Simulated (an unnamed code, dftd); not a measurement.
System: C₃H₃, charge 0, doublet. C3H3 (SMILES [CH]1C=C1, doublet).
B3LYP-D3(BJ)/def2-TZVP minimum from the unnamed code:
```
C
C 1 1.3078
H 2 1.0759 1 148.34
H 1 1.0759 2 148.34 3 0.00
C 1 1.4552 4 148.36 2 178.48
H 5 1.0890 1 129.56 4 66.34
```
Charge 0, spin multiplicity 2.

Property: enthalpy of formation at 298 K (by atomisation, with harmonic B3LYP-D3(BJ) thermal terms and the atoms' measured values of the G2/97 table; no spin-orbit terms), in kJ/mol. Open shells are spin-unrestricted; no spin-orbit coupling. Cores are frozen in correlated methods. Rows without X2C or -DK are non-relativistic. AFQMC/CISD: phaseless, guided by CISD from CCSD amplitudes; bars are statistical, one sigma. Outlying blocks are dropped, and bars are widened where a walk drifts. Over all cases where full CI ran beside it in this data, AFQMC minus full CI had a median of +0.1 mEh and passed +0.4 mEh in a tenth of the cases. CBS(X,Y): correlation extrapolated as X^-3, Hartree-Fock from the larger set (Q,5: extrapolated as (X+1)exp(-9√X)). A bracket is a step between two methods taken in the basis named. Functionals run without relativity, which enters their misses. Double hybrids freeze cores in their MP2 part. '+ core + X2C': CCSD(T) terms for core correlation (cc-pwCVTZ) and scalar relativity (cc-pVTZ-DK). Where a partner has so few electrons that a lower coupled-cluster level is exact, that level stands in.

Measured: 116.4 kcal/mol, 486.8 kJ/mol (Active Thermochemical Tables 1.112 (ions: stationary electron), as tabulated in the package chemicals); atomic spin-orbit terms, which the calculations lack, would raise the computed values.

Question: Rank these levels by their absolute error against that value, smallest first: r2SCAN-D4/def2-TZVPD (unnamed code + dftd4); B2GP-PLYP-D4/def2-TZVPD (unnamed code + dftd4); CCSD(T)/CBS(cc-pVQZ,cc-pV5Z) + [CCSDT(Q) - CCSD(T)]/cc-pVDZ + core + X2C (unnamed code); CCSD(T)/CBS(cc-pVQZ,cc-pV5Z) (unnamed code); B2PLYP/def2-TZVPD (unnamed code).

Answer: CCSD(T)/CBS(cc-pVQZ,cc-pV5Z) + [CCSDT(Q) - CCSD(T)]/cc-pVDZ + core + X2C (483.5 kJ/mol, error -3.3), CCSD(T)/CBS(cc-pVQZ,cc-pV5Z) (497.3 kJ/mol, error 10.5), B2PLYP/def2-TZVPD (503.8 kJ/mol, error 17.0), B2GP-PLYP-D4/def2-TZVPD (509.1 kJ/mol, error 22.3), r2SCAN-D4/def2-TZVPD (454.1 kJ/mol, error -32.7)
